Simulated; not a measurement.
Nudged elastic band run: AlH₅NO

Input:

```yaml
crystal:
  periodic: [false, false, false]
  atoms:
    - { symbol: Al, position_ang: [-0.103014, -0.143689, 0.568333] }
    - { symbol: H, position_ang: [0.033712, -1.591808, 1.502346] }
    - { symbol: O, position_ang: [1.234158, 0.173227, -0.466238] }
    - { symbol: H, position_ang: [2.107328, -0.181413, -0.281808] }
    - { symbol: H, position_ang: [-1.564989, 0.125146, 0.009851] }
    - { symbol: "N", position_ang: [0.074133, 0.318725, 2.397755] }
    - { symbol: H, position_ang: [-0.699457, 0.111027, 3.02622] }
    - { symbol: H, position_ang: [0.950028, 0.236884, 2.908643] }
magnetization:
  spin_polarized: true
  initial_magnetization: 1
basis:
  gaussian: { orbitals: "6-31G*" }
hamiltonian:
  xc: pbe0
neb:
  order_check: false
  images: 7
  f_tol: 0.05
  max_iterations: 60
  final_atoms:
    - { symbol: Al, position_ang: [-0.08856695, 0.57706399, 0.35450224] }
    - { symbol: H, position_ang: [-0.84447949, -0.70691065, 2.57554117] }
    - { symbol: O, position_ang: [1.43144363, -0.23849334, 0.01248069] }
    - { symbol: H, position_ang: [2.00878843, 0.14706613, -0.65265376] }
    - { symbol: H, position_ang: [-1.4582086, -0.14867325, -0.12503045] }
    - { symbol: "N", position_ang: [-0.01125486, -0.19744144, 2.28813801] }
    - { symbol: H, position_ang: [0.76634154, -0.85387866, 2.19424897] }
    - { symbol: H, position_ang: [0.2278353, 0.46936623, 3.01787513] }
  initial_path:
    images:
      - { positions_ang: [[-0.103014, -0.143689, 0.568333], [0.033712, -1.591808, 1.502346], [1.234158, 0.173227, -0.466238], [2.107328, -0.181413, -0.281808], [-1.564989, 0.125146, 0.009851], [0.074133, 0.318725, 2.397755], [-0.699457, 0.111027, 3.02622], [0.950028, 0.236884, 2.908643]] }
      - { positions_ang: [[-0.0841541, -0.10283954, 0.42831021], [0.02638679, -1.20177296, 1.58106695], [1.29950306, 0.16293017, -0.57617766], [2.04186745, -0.33521488, -0.48474239], [-1.52124855, 0.0852447, -0.18002245], [0.06271088, 0.22147592, 2.59243359], [-0.62811201, -0.1378012, 3.19253291], [0.83494548, 0.35607679, 3.11170084]] }
      - { positions_ang: [[-0.06529419, -0.06199008, 0.28828743], [0.01906158, -0.81173792, 1.6597879], [1.36484811, 0.15263334, -0.68611732], [1.9764069, -0.48901675, -0.68767678], [-1.4775081, 0.04534339, -0.36989589], [0.05128875, 0.12422684, 2.78711217], [-0.55676702, -0.38662939, 3.35884582], [0.71986297, 0.47526958, 3.31475868]] }
      - { positions_ang: [[-0.04643429, -0.02114062, 0.14826464], [0.01173638, -0.42170288, 1.73850884], [1.43019317, 0.1423365, -0.79605698], [1.91094635, -0.64281863, -0.89061117], [-1.43376765, 0.00544209, -0.55976934], [0.03986663, 0.02697776, 2.98179076], [-0.48542203, -0.63545759, 3.52515873], [0.60478045, 0.59446237, 3.51781652]] }
      - { positions_ang: [[-0.02757438, 0.01970884, 0.00824185], [0.00441117, -0.03166784, 1.81722979], [1.49553822, 0.13203967, -0.90599664], [1.8454858, -0.7966205, -1.09354557], [-1.39002721, -0.03445922, -0.74964279], [0.02844451, -0.07027131, 3.17646935], [-0.41407705, -0.88428579, 3.69147164], [0.48969793, 0.71365516, 3.72087436]] }
      - { positions_ang: [[-0.04282253, 0.15904763, 0.09480695], [-0.2078115, -0.20047854, 2.00680764], [1.47951458, 0.03940642, -0.67637731], [1.88631146, -0.56069885, -0.98332261], [-1.40707256, -0.06301273, -0.5934897], [0.01851967, -0.10206385, 2.95438651], [-0.1189724, -0.87668401, 3.31716597], [0.42423227, 0.65258293, 3.54512455]] }
      - { positions_ang: [[-0.05807067, 0.29838641, 0.18137205], [-0.42003416, -0.36928925, 2.19638548], [1.46349093, -0.05322684, -0.44675797], [1.92713712, -0.32477719, -0.87309966], [-1.4241179, -0.09156624, -0.43733662], [0.00859482, -0.13385638, 2.73230368], [0.17613225, -0.86908223, 2.9428603], [0.35876662, 0.59151069, 3.36937474]] }
      - { positions_ang: [[-0.07331881, 0.4377252, 0.26793715], [-0.63225682, -0.53809995, 2.38596333], [1.44746728, -0.14586009, -0.21713864], [1.96796278, -0.08885553, -0.76287671], [-1.44116325, -0.12011974, -0.28118354], [-0.00133002, -0.16564891, 2.51022084], [0.47123689, -0.86148044, 2.56855464], [0.29330096, 0.53043846, 3.19362494]] }
      - { positions_ang: [[-0.08856695, 0.57706399, 0.35450224], [-0.84447949, -0.70691065, 2.57554117], [1.43144363, -0.23849334, 0.01248069], [2.00878843, 0.14706613, -0.65265376], [-1.4582086, -0.14867325, -0.12503045], [-0.01125486, -0.19744144, 2.28813801], [0.76634154, -0.85387866, 2.19424897], [0.2278353, 0.46936623, 3.01787513]] }
```

Command:

```bash
$ dft run input.yaml --threads 1 --pin off --max-ram 2048MiB --backend cpu --events-out ev --progress --plain --runs-dir out
```

Output, in part (warnings, iteration lines):

```
NEB end point (image 0): max|allowed force component| = 1.890e-2 eV/Å (the criterion of neb.relax_end_points is 1.000e-2)
NEB end point (image 8): max|allowed force component| = 1.707e-2 eV/Å (the criterion of neb.relax_end_points is 1.000e-2)
NEB iter   1: max|band force component| = 2.886e1 eV/Å  barrier→ = 11.6943 eV  barrier← = 12.5995 eV  Δτ_max = 0.1975 Å  (276 SCF iters)
NEB iter   2: max|band force component| = 3.925e0 eV/Å  barrier→ = 1.5801 eV  barrier← = 2.4853 eV  Δτ_max = 0.2000 Å  (218 SCF iters)
NEB iter   3: max|band force component| = 2.127e0 eV/Å  barrier→ = 1.2545 eV  barrier← = 2.1598 eV  Δτ_max = 0.2000 Å  (209 SCF iters)
NEB iter   4: max|band force component| = 1.899e0 eV/Å  barrier→ = 1.2767 eV  barrier← = 2.1819 eV  Δτ_max = 0.2000 Å  (211 SCF iters)
NEB iter   5: max|band force component| = 2.244e0 eV/Å  barrier→ = 0.7281 eV  barrier← = 1.6333 eV  Δτ_max = 0.1005 Å  (207 SCF iters)
NEB iter   6: max|band force component| = 1.791e0 eV/Å  barrier→ = 0.4663 eV  barrier← = 1.3715 eV  Δτ_max = 0.0504 Å  (206 SCF iters)
NEB iter   7: max|band force component| = 9.658e-1 eV/Å  barrier→ = 0.4540 eV  barrier← = 1.3592 eV  Δτ_max = 0.0504 Å  (190 SCF iters)
NEB iter   8: max|band force component| = 7.744e-1 eV/Å  barrier→ = 0.4365 eV  barrier← = 1.3417 eV  Δτ_max = 0.1032 Å  (191 SCF iters)
NEB iter   9: max|band force component| = 5.860e-1 eV/Å  barrier→ = 0.4132 eV  barrier← = 1.3184 eV  Δτ_max = 0.2000 Å  (203 SCF iters)
NEB iter  10: max|band force component| = 1.701e0 eV/Å  barrier→ = 0.4168 eV  barrier← = 1.3220 eV  Δτ_max = 0.1041 Å  (207 SCF iters)
NEB iter  11: max|band force component| = 4.398e-1 eV/Å  barrier→ = 0.3924 eV  barrier← = 1.2976 eV  CI = image 1  Δτ_max = 0.2000 Å  (193 SCF iters)
NEB iter  12: max|band force component| = 2.309e0 eV/Å  barrier→ = 0.6305 eV  barrier← = 1.5357 eV  CI = image 1  Δτ_max = 0.1005 Å  (206 SCF iters)
NEB iter  13: max|band force component| = 8.996e-1 eV/Å  barrier→ = 0.6151 eV  barrier← = 1.5203 eV  CI = image 1  Δτ_max = 0.1994 Å  (196 SCF iters)
NEB iter  14: max|band force component| = 2.392e0 eV/Å  barrier→ = 0.5306 eV  barrier← = 1.4358 eV  CI = image 1  Δτ_max = 0.1007 Å  (202 SCF iters)
NEB iter  15: max|band force component| = 6.426e-1 eV/Å  barrier→ = 0.4905 eV  barrier← = 1.3957 eV  CI = image 1  Δτ_max = 0.2000 Å  (190 SCF iters)
NEB iter  16: max|band force component| = 2.080e0 eV/Å  barrier→ = 0.4469 eV  barrier← = 1.3521 eV  CI = image 1  Δτ_max = 0.1012 Å  (197 SCF iters)
NEB iter  17: max|band force component| = 7.313e-1 eV/Å  barrier→ = 0.4253 eV  barrier← = 1.3305 eV  CI = image 1  Δτ_max = 0.2000 Å  (202 SCF iters)
NEB iter  18: max|band force component| = 7.940e-1 eV/Å  barrier→ = 0.4155 eV  barrier← = 1.3207 eV  CI = image 1  Δτ_max = 0.0993 Å  (204 SCF iters)
NEB iter  19: max|band force component| = 4.030e-1 eV/Å  barrier→ = 0.4077 eV  barrier← = 1.3129 eV  CI = image 1  Δτ_max = 0.1012 Å  (187 SCF iters)
NEB iter  20: max|band force component| = 9.599e-1 eV/Å  barrier→ = 0.4052 eV  barrier← = 1.3104 eV  CI = image 1  Δτ_max = 0.0503 Å  (196 SCF iters)
NEB iter  21: max|band force component| = 2.171e-1 eV/Å  barrier→ = 0.4034 eV  barrier← = 1.3086 eV  CI = image 1  Δτ_max = 0.1005 Å  (186 SCF iters)
NEB iter  22: max|band force component| = 1.403e-1 eV/Å  barrier→ = 0.4018 eV  barrier← = 1.3071 eV  CI = image 1  Δτ_max = 0.1002 Å  (184 SCF iters)
NEB iter  23: max|band force component| = 3.889e-1 eV/Å  barrier→ = 0.4000 eV  barrier← = 1.3052 eV  CI = image 1  Δτ_max = 0.0502 Å  (186 SCF iters)
NEB iter  24: max|band force component| = 1.522e-1 eV/Å  barrier→ = 0.3975 eV  barrier← = 1.3027 eV  CI = image 1  Δτ_max = 0.0984 Å  (187 SCF iters)
NEB iter  25: max|band force component| = 1.077e0 eV/Å  barrier→ = 0.3896 eV  barrier← = 1.2948 eV  CI = image 1  Δτ_max = 0.0503 Å  (199 SCF iters)
NEB iter  26: max|band force component| = 5.012e-1 eV/Å  barrier→ = 0.3692 eV  barrier← = 1.2744 eV  CI = image 1  Δτ_max = 0.1002 Å  (190 SCF iters)
NEB iter  27: max|band force component| = 7.167e-1 eV/Å  barrier→ = 0.2966 eV  barrier← = 1.2018 eV  CI = image 1  Δτ_max = 0.1988 Å  (191 SCF iters)
NEB iter  28: max|band force component| = 9.315e-1 eV/Å  barrier→ = 0.2978 eV  barrier← = 1.2030 eV  CI = image 5  Δτ_max = 0.0998 Å  (198 SCF iters)
NEB iter  29: max|band force component| = 3.914e-1 eV/Å  barrier→ = 0.2996 eV  barrier← = 1.2048 eV  CI = image 5  Δτ_max = 0.0999 Å  (198 SCF iters)
NEB iter  30: max|band force component| = 4.883e-1 eV/Å  barrier→ = 0.3000 eV  barrier← = 1.2052 eV  CI = image 5  Δτ_max = 0.0502 Å  (200 SCF iters)
NEB iter  31: max|band force component| = 4.880e-1 eV/Å  barrier→ = 0.2993 eV  barrier← = 1.2045 eV  CI = image 5  Δτ_max = 0.0978 Å  (183 SCF iters)
NEB iter  32: max|band force component| = 4.577e-1 eV/Å  barrier→ = 0.2986 eV  barrier← = 1.2038 eV  CI = image 5  Δτ_max = 0.1959 Å  (183 SCF iters)
NEB iter  33: max|band force component| = 3.163e-1 eV/Å  barrier→ = 0.2998 eV  barrier← = 1.2050 eV  CI = image 5  Δτ_max = 0.1032 Å  (195 SCF iters)
NEB iter  34: max|band force component| = 2.892e-1 eV/Å  barrier→ = 0.2984 eV  barrier← = 1.2036 eV  CI = image 5  Δτ_max = 0.1955 Å  (194 SCF iters)
NEB iter  35: max|band force component| = 7.359e-1 eV/Å  barrier→ = 0.2990 eV  barrier← = 1.2042 eV  CI = image 5  Δτ_max = 0.1033 Å  (189 SCF iters)
NEB iter  36: max|band force component| = 2.062e-1 eV/Å  barrier→ = 0.2998 eV  barrier← = 1.2050 eV  CI = image 5  Δτ_max = 0.1007 Å  (188 SCF iters)
NEB iter  37: max|band force component| = 9.288e-2 eV/Å  barrier→ = 0.2980 eV  barrier← = 1.2032 eV  CI = image 5  Δτ_max = 0.1298 Å  (186 SCF iters)
NEB iter  38: max|band force component| = 6.941e-2 eV/Å  barrier→ = 0.2961 eV  barrier← = 1.2013 eV  CI = image 5  Δτ_max = 0.2000 Å  (184 SCF iters)
NEB iter  39: max|band force component| = 1.590e-1 eV/Å  barrier→ = 0.2960 eV  barrier← = 1.2012 eV  CI = image 5  Δτ_max = 0.0999 Å  (189 SCF iters)
NEB iter  40: max|band force component| = 3.397e-1 eV/Å  barrier→ = 0.2928 eV  barrier← = 1.1980 eV  CI = image 5  Δτ_max = 0.0503 Å  (193 SCF iters)
NEB iter  41: max|band force component| = 1.974e-1 eV/Å  barrier→ = 0.2912 eV  barrier← = 1.1964 eV  CI = image 5  Δτ_max = 0.1000 Å  (179 SCF iters)
NEB iter  42: max|band force component| = 3.168e-1 eV/Å  barrier→ = 0.2872 eV  barrier← = 1.1924 eV  CI = image 5  Δτ_max = 0.0504 Å  (187 SCF iters)
NEB iter  43: max|band force component| = 2.123e-1 eV/Å  barrier→ = 0.2811 eV  barrier← = 1.1863 eV  CI = image 5  Δτ_max = 0.1015 Å  (184 SCF iters)
NEB iter  44: max|band force component| = 6.119e-1 eV/Å  barrier→ = 0.2709 eV  barrier← = 1.1761 eV  CI = image 5  Δτ_max = 0.0501 Å  (191 SCF iters)
NEB iter  45: max|band force component| = 2.057e-1 eV/Å  barrier→ = 0.2661 eV  barrier← = 1.1713 eV  CI = image 5  Δτ_max = 0.0504 Å  (187 SCF iters)
NEB iter  46: max|band force component| = 2.012e-1 eV/Å  barrier→ = 0.2607 eV  barrier← = 1.1659 eV  CI = image 5  Δτ_max = 0.1004 Å  (182 SCF iters)
NEB iter  47: max|band force component| = 4.036e-1 eV/Å  barrier→ = 0.2545 eV  barrier← = 1.1597 eV  CI = image 5  Δτ_max = 0.0505 Å  (193 SCF iters)
NEB iter  48: max|band force component| = 2.136e-1 eV/Å  barrier→ = 0.2503 eV  barrier← = 1.1555 eV  CI = image 5  Δτ_max = 0.1011 Å  (183 SCF iters)
NEB iter  49: max|band force component| = 6.574e-1 eV/Å  barrier→ = 0.2394 eV  barrier← = 1.1446 eV  CI = image 5  Δτ_max = 0.0508 Å  (197 SCF iters)
NEB iter  50: max|band force component| = 1.162e0 eV/Å  barrier→ = 0.2330 eV  barrier← = 1.1382 eV  CI = image 4  Δτ_max = 0.0996 Å  (188 SCF iters)
NEB iter  51: max|band force component| = 4.253e-1 eV/Å  barrier→ = 0.2578 eV  barrier← = 1.1630 eV  CI = image 5  Δτ_max = 0.2000 Å  (196 SCF iters)
NEB iter  52: max|band force component| = 1.717e0 eV/Å  barrier→ = 0.2259 eV  barrier← = 1.1311 eV  CI = image 5  Δτ_max = 0.1002 Å  (202 SCF iters)
NEB iter  53: max|band force component| = 1.259e0 eV/Å  barrier→ = 0.2477 eV  barrier← = 1.1529 eV  CI = image 1  Δτ_max = 0.1944 Å  (190 SCF iters)
NEB iter  54: max|band force component| = 6.168e-1 eV/Å  barrier→ = 0.2971 eV  barrier← = 1.2023 eV  CI = image 5  Δτ_max = 0.1956 Å  (202 SCF iters)
NEB iter  55: max|band force component| = 3.906e-1 eV/Å  barrier→ = 0.2613 eV  barrier← = 1.1665 eV  CI = image 5  Δτ_max = 0.1884 Å  (197 SCF iters)
NEB iter  56: max|band force component| = 1.388e0 eV/Å  barrier→ = 0.2840 eV  barrier← = 1.1892 eV  CI = image 1  Δτ_max = 0.1988 Å  (195 SCF iters)
NEB iter  57: max|band force component| = 4.804e-1 eV/Å  barrier→ = 0.3131 eV  barrier← = 1.2183 eV  CI = image 5  Δτ_max = 0.1999 Å  (203 SCF iters)
NEB iter  58: max|band force component| = 3.378e-1 eV/Å  barrier→ = 0.3216 eV  barrier← = 1.2268 eV  CI = image 5  Δτ_max = 0.1990 Å  (198 SCF iters)
NEB iter  59: max|band force component| = 3.243e-1 eV/Å  barrier→ = 0.3094 eV  barrier← = 1.2146 eV  CI = image 5  Δτ_max = 0.1216 Å  (198 SCF iters)
NEB iter  60: max|band force component| = 1.266e0 eV/Å  barrier→ = 0.3580 eV  barrier← = 1.2632 eV  CI = image 1  Δτ_max = 0.1998 Å  (192 SCF iters)
Error: NEB band did not converge after 60 iterations: max|band force component| = 1.27e0 eV/Å (threshold 5.0e-2); raise `neb.max_iterations` in a new run, which can start from the last band evaluated (`neb.initial_path`, with `crystal.atoms` and `neb.final_atoms` set to its first and last images), …
```

It did not converge within its limit. The band didn't meet its force threshold, so its energies are provisional: the largest band force was still 1.27 eV/Å, and over the last iterations the top moved between 0.31 and 0.36 eV. Neighbouring images lie up to 2.0 Å apart, so the band is torn or far too coarse.

Final band (atoms are numbered from 1 in the order of the input):

```json
{"image": "0", "path coordinate (Å)": "0.00", "energy (eV)": "0.00", "Al1–H2 (Å)": "1.73", "H2–N6 (Å)": "2.11"}
{"image": "1", "path coordinate (Å)": "1.98", "energy (eV)": "0.36", "Al1–H2 (Å)": "1.72", "H2–N6 (Å)": "2.03"}
{"image": "2", "path coordinate (Å)": "3.97", "energy (eV)": "-0.88", "Al1–H2 (Å)": "2.63", "H2–N6 (Å)": "1.02"}
{"image": "3", "path coordinate (Å)": "5.96", "energy (eV)": "-0.28", "Al1–H2 (Å)": "2.84", "H2–N6 (Å)": "1.02"}
{"image": "4", "path coordinate (Å)": "7.94", "energy (eV)": "0.19", "Al1–H2 (Å)": "3.78", "H2–N6 (Å)": "1.02"}
{"image": "5", "path coordinate (Å)": "9.93", "energy (eV)": "0.30", "Al1–H2 (Å)": "3.81", "H2–N6 (Å)": "1.02"}
{"image": "6", "path coordinate (Å)": "11.46", "energy (eV)": "-0.34", "Al1–H2 (Å)": "2.97", "H2–N6 (Å)": "1.02"}
{"image": "7", "path coordinate (Å)": "13.00", "energy (eV)": "-0.89", "Al1–H2 (Å)": "2.70", "H2–N6 (Å)": "1.02"}
{"image": "8", "path coordinate (Å)": "14.53", "energy (eV)": "-0.91", "Al1–H2 (Å)": "2.67", "H2–N6 (Å)": "1.02"}
```

Time of the run: 18 min on 1 thread of Arm Neoverse V1, on a shared host, peak memory 0.14 GiB.
